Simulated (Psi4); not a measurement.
**BNH2Cl (SMILES N[B]Cl): UB3LYP/def2-TZVP**

Aim: the energy change on altering one bond length of BNH2Cl at UB3LYP/def2-TZVP, from 2 runs. 

The results are computed with Psi4 1.11.

**1. The structure to begin with**

BNH2Cl: 5 atoms, total charge 0, spin state doublet. SMILES: `N[B]Cl`. The shape is that of a PBE0-D4/def2-TZVP optimisation. This is one conformer, not always the lowest.

Bond lengths: N1–B2 1.376 Å, B2–Cl3 1.746 Å, N1–H4 1.005 Å, N1–H5 1.010 Å. Angles: N1–B2–Cl3 124.3°, B2–N1–H4 122.3°, B2–N1–H5 123.4°, H4–N1–H5 114.3°.

**2. A single-point energy at UB3LYP/def2-TZVP**

Input file job.json:

```json
{
 "schema_name": "qcschema_input",
 "schema_version": 1,
 "molecule": {
  "schema_name": "qcschema_molecule",
  "schema_version": 2,
  "symbols": ["N", "B", "Cl", "H", "H"],
  "geometry": [-0.63116853, 0.77875614, -0.4850927, -0.18594905, -1.02914485, 1.33112308, 2.53828013, -2.88410001, 1.48267912, -2.22364073, 1.81394811, -0.5160842, 0.59677551, 1.1812678, -1.89085996],
  "molecular_charge": 0,
  "molecular_multiplicity": 2,
  "fix_symmetry": "c1"
 },
 "driver": "energy",
 "model": {
  "method": "b3lyp",
  "basis": "def2-TZVP"
 },
 "keywords": {
  "reference": "uks",
  "puream": true,
  "e_convergence": 1e-09,
  "d_convergence": 1e-08,
  "scf_type": "pk",
  "dft_radial_points": 99,
  "dft_spherical_points": 590,
  "maxiter": 200
 }
}
```

The run is started by

```
psi4 --qcschema job.json -n 1 --memory 1600MB
```

stdout, shortened:

```text
[...]
  Running in c1 symmetry.
[...]
  Nuclear repulsion =   77.618076106379149
[...]
  Multiplicity = 2
[...]
  Nalpha       = 16
  Nbeta        = 15
[...]
    Number of basis functions: 111
[...]
   @UKS iter   1:  -540.75580504268692   -8.18448e-02   8.12982e-03 ADIIS/DIIS
[...]
   @UKS iter  13:  -541.08448437552681   -5.91172e-12   3.70611e-09 DIIS
[...]
   @S^2 Observed:                7.526522184E-01
[...]
    Orbital Energies [Eh]
    ---------------------
    Alpha Occupied:
       1A   -101.520217     2A    -14.335899     3A     -9.453961
       4A     -7.213238     5A     -7.208223     6A     -7.207916
       7A     -6.804484     8A     -0.899161     9A     -0.834286
      10A     -0.542698    11A     -0.536161    12A     -0.436073
      13A     -0.364377    14A     -0.343209    15A     -0.306359
      16A     -0.205618
    Alpha Virtual:
      17A     -0.004960    18A      0.020845    19A      0.064213
      20A      0.082402    21A      0.101729    22A      0.130855
      23A      0.136763    24A      0.173141    25A      0.250412
[...]
  @UKS Final Energy:  -541.08448437552681
   => Energetics <=
    Nuclear Repulsion Energy =             77.6180761063791493
    One-Electron Energy =                -898.2398502689293309
    Two-Electron Energy =                 311.8044908548806120
    DFT Exchange-Correlation Energy =     -32.2672010678572292
    Empirical Dispersion Energy =           0.0000000000000000
    VV10 Nonlocal Energy =                  0.0000000000000000
    Total Energy =                       -541.0844843755268130
[...]
 Multipole Moments:
 ------------------------------------------------------------------------------------
     Multipole            Electronic (a.u.)      Nuclear  (a.u.)        Total (a.u.)
 ------------------------------------------------------------------------------------
 L = 1.  Multiply by 2.5417464519 to convert [e a0] to [Debye]
 Dipole X            :          1.6536161           -1.9437844           -0.2901684
 Dipole Y            :         -2.6641412            3.4036577            0.7395165
 Dipole Z            :          1.9233535           -2.5847534           -0.6613999
 Magnitude           :                                                    1.0336983
[...]
```

The result, in JSON:

```text
{
 "driver": "energy",
 "model": {
  "method": "b3lyp",
  "basis": "def2-TZVP"
 },
 "success": true,
 "return_result": -541.0844843755268,
 "properties": {
  "calcinfo_nbasis": 111,
  "calcinfo_nmo": 111,
  "calcinfo_nalpha": 16,
  "calcinfo_nbeta": 15,
  "calcinfo_natom": 5,
  "nuclear_repulsion_energy": 77.61807610637915,
  "return_energy": -541.0844843755268,
  "scf_one_electron_energy": -898.2398502689293,
  "scf_two_electron_energy": 311.8044908548806,
  "scf_xc_energy": -32.26720106785723,
  "scf_dipole_moment": [-0.2901683694789965, 0.7395164953331661, -0.6613998778478314],
  "scf_total_energy": -541.0844843755268,
  "scf_iterations": 13
 }
}
```

Wall time 19 s (1 thread of Intel Xeon 6975P-C (Granite Rapids), shared host); peak memory 0.63 GiB.

**3. The distorted shape: energy and forces at UB3LYP/def2-TZVP**

Input file calc.dat:

```
memory 1.6 GB

molecule mol {
  0 2
  N
  B 1 r2
  Cl 2 r3 1 a3
  H 1 r4 2 a4 3 d4
  H 1 r5 4 a5 2 d5

  r2 = 1.7893
  r3 = 1.745904
  a3 = 124.34685
  r4 = 1.005235
  a4 = 122.25328
  d4 = 179.98145
  r5 = 1.010444
  a5 = 114.34434
  d5 = 179.99344
  units angstrom
  symmetry c1
  no_reorient
  no_com
}

set globals {
  basis def2-TZVP
  reference uks
  puream true
  e_convergence 1e-09
  d_convergence 1e-08
  scf_type pk
  dft_radial_points 99
  dft_spherical_points 590
  maxiter 200
}

energy_value, wavefunction = gradient("b3lyp", return_wfn=True)
oeprop(wavefunction, "DIPOLE", "QUADRUPOLE", "LOWDIN_CHARGES", title="B3LYP")
```

The run is started by

```
psi4 calc.dat calc.out -n 1
```

calc.out, shortened:

```text
[...]
  Running in c1 symmetry.
[...]
  Nuclear repulsion =   70.941855035337028
[...]
  Multiplicity = 2
[...]
  Nalpha       = 16
  Nbeta        = 15
[...]
    Number of basis functions: 111
[...]
   @UKS iter   1:  -540.68669178097070   -2.72027e-01   8.01810e-03 ADIIS/DIIS
[...]
   @UKS iter  15:  -541.01820882179413   -6.82121e-13   2.44112e-09 DIIS
[...]
   @S^2 Observed:                7.538724331E-01
[...]
  @UKS Final Energy:  -541.01820882179413
   => Energetics <=
    Nuclear Repulsion Energy =             70.9418550353370279
    One-Electron Energy =                -884.7183145597464318
    Two-Electron Energy =                 304.9077335592201052
    DFT Exchange-Correlation Energy =     -32.1494828566048838
    Empirical Dispersion Energy =           0.0000000000000000
    VV10 Nonlocal Energy =                  0.0000000000000000
    Total Energy =                       -541.0182088217941327
[...]
  -Total Gradient:
     Atom            X                  Y                   Z
    ------   -----------------  -----------------  -----------------
       1       -0.000002121940     0.006156546553    -0.104162182244
       2        0.000004571470     0.004022456269     0.107223701185
       3       -0.000002661035    -0.007914138839     0.009417496887
       4       -0.000001574558    -0.003094898029    -0.006207008597
       5        0.000001783418     0.000829556118    -0.006265744742
[...]
 Multipole Moments:
 ------------------------------------------------------------------------------------
     Multipole            Electronic (a.u.)      Nuclear  (a.u.)        Total (a.u.)
 ------------------------------------------------------------------------------------
 L = 1.  Multiply by 2.5417464519 to convert [e a0] to [Debye]
 Dipole X            :          0.0000505           -0.0001008           -0.0000503
 Dipole Y            :         -1.3956946            1.3281456           -0.0675490
 Dipole Z            :          4.8998786           -5.2759864           -0.3761079
 Magnitude           :                                                    0.3821256
 L = 2.  Multiply by 1.3450342976 to convert [e a0^2] to [Debye ang]
 Quadrupole XX       :        -19.8979397            0.0000004          -19.8979393
 Quadrupole XY       :          0.0009019           -0.0016485           -0.0007467
[...]
```

Wall time 26 s (1 thread of Intel Xeon 6975P-C (Granite Rapids), shared host); peak memory 0.62 GiB.

**4. Summary of results**

Level: UB3LYP/def2-TZVP.

```
                                                         quantity          value
                                        first shape: total energy  -541.08448 Eh
                                       first shape: dipole moment         2.63 D
                  first shape: HOMO energy (highest over α and β)       -5.60 eV
                   first shape: LUMO energy (lowest over α and β)       -1.83 eV
                                                first shape: ⟨S²⟩          0.753
                                    distorted shape: total energy  -541.01821 Eh
                                   distorted shape: dipole moment         0.97 D
              distorted shape: HOMO energy (highest over α and β)       -6.41 eV
               distorted shape: LUMO energy (lowest over α and β)       -2.58 eV
                                            distorted shape: ⟨S²⟩          0.754
                        distorted shape: largest force on an atom     5.518 eV/Å
energy change with the N1–B2 bond stretched from 1.376 to 1.789 Å       1.803 eV
```

With the N1–B2 bond stretched from 1.376 to 1.789 Å the energy rises by 1.80 eV (174 kJ/mol). The first shape isn't relaxed at this level, so the change isn't measured from a minimum.
